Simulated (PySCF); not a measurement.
**Dipole moment and polarisability of sec-butylamine**

Compound: sec-butylamine, C4H11N.
Atom-mapped SMILES: `[CH3:1][CH2:2][C@@H:3]([CH3:4])[NH2:5]` (hydrogens: H6, H7, H8 on C1; H9, H10 on C2; H11 on C3; H12, H13, H14 on C4; H15, H16 on N5)

Cartesian coordinates in Å at the PBE0-D3(BJ)/def2-SVP level; atoms count from 1:
```
atom  x, y, z in Å
C1     1.323   -1.117   -0.891
C2     0.746   -0.568    0.403
C3    -0.207    0.614    0.237
C4    -1.447    0.260   -0.568
N5    -0.620    1.059    1.558
H6     2.062   -1.908   -0.691
H7     0.546   -1.554   -1.537
H8     1.832   -0.330   -1.472
H9     1.574   -0.246    1.059
H10    0.212   -1.357    0.960
H11    0.345    1.401   -0.329
H12   -2.123    1.126   -0.647
H13   -1.196   -0.053   -1.592
H14   -2.000   -0.554   -0.072
H15   -1.234    1.868    1.483
H16    0.188    1.361    2.099
```

Level: CAM-B3LYP/def2-SVPD (PySCF), static field, nuclei fixed, core orbitals frozen in the response. The polarisability tensor in these axes (au):

```
x   61.77 -4.09 -0.74
y   -4.09 58.97  3.46
z   -0.74  3.46 61.12
```

Q: What are the eigenvalues, a third of the trace, and Δα (Δα² = ½Σ(αi − αj)² over the three pairs)?

A: Principal values 55.00, 60.66 and 66.20 au; mean 60.62 au = 8.98 Å³ = 9.99 × 10⁻⁴⁰ C²·m²/J; Δα = 9.70 au (16 % of the mean).

Q: What is the dipole moment, and where does it point?

A: (0.63, 0.96, -0.52) D, 1.26 D in size, pointing from the negative to the positive side. Measured along this direction, the outermost atoms are H14 and H10 at the negative end and H11 and H8 at the positive end.

Q: What are the principal values of the traceless quadrupole moment, Θ = ½Σq(3rr − r²1), about the centre of nuclear charge?

A: -5.78, 1.45, 4.33 D·Å. The values depend on the origin, since the dipole doesn't vanish. The electronic extent ⟨r²⟩ about the same centre is 538 bohr², a root-mean-square distance of 1.89 Å for the 42 electrons.

Q: Give the principal axes and the span of the nuclei along them.

A: Largest value along (0.63, -0.60, -0.50), where the nuclei span 5.41 Å; middle along (0.64, 0.03, 0.77), 3.80 Å; least along (0.44, 0.80, -0.40), 2.79 Å. The response follows the extents in order.

Q: Find the Langevin capture rate constant for H3O+ (19.018 u) meeting this molecule (73.089 u), k = 2.342 × 10⁻⁹ cm³/s × √(α in Å³ / reduced mass in u).

A: The reduced mass is 15.09 u, so k = 1.81 × 10⁻⁹ cm³/s. The formula leaves out the permanent dipole, which adds to the capture rate.

Q: Form Σ f/ω² (atomic units) for the 10 lowest TDDFT singlets, given as eV and f, and set it beside the mean polarisability, which is this sum over all singlets: 6.42, 0.0119; 7.54, 0.0003; 7.67, 0.0293; 7.87, 0.0714; 8.69, 0.0144; 8.73, 0.0137; 8.91, 0.0162; 9.05, 0.0056; 9.06, 0.0130; 9.51, 0.0276.

A: They add up to 2.26 au, 3.7 % of the 60.62 au; the largest single term is 0.85 au, from the state at 7.87 eV. Terms in order: 0.21, 0.00, 0.37, 0.85, 0.14, 0.13, 0.15, 0.05, 0.12, 0.23 au. Higher excitations give the rest. The strengths listed sum to 0.203.

The structure is a single PBE0-D3(BJ)/def2-SVP conformer in the gas phase; no vibrational or solvent corrections.

These values come from a run that also computed excited states and ΔSCF ions. On one thread of an x86-64 server, no GPU (shared host), this took 50 s of wall time.
